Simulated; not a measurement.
## 1T (CdI2-type) ZrS2

Calculation: HSE06-D3(BJ) (plane waves, PAW).

Cell: relaxed with PBE-D3(BJ): a = b = 3.635 Å, c = 5.720 Å, α = β = 90.00°, γ = 120.00°.

```json
{
 "interlayer_binding_energy": "36.1 meV/Å²"
}
```

Static lattice: no zero-point or thermal effects.
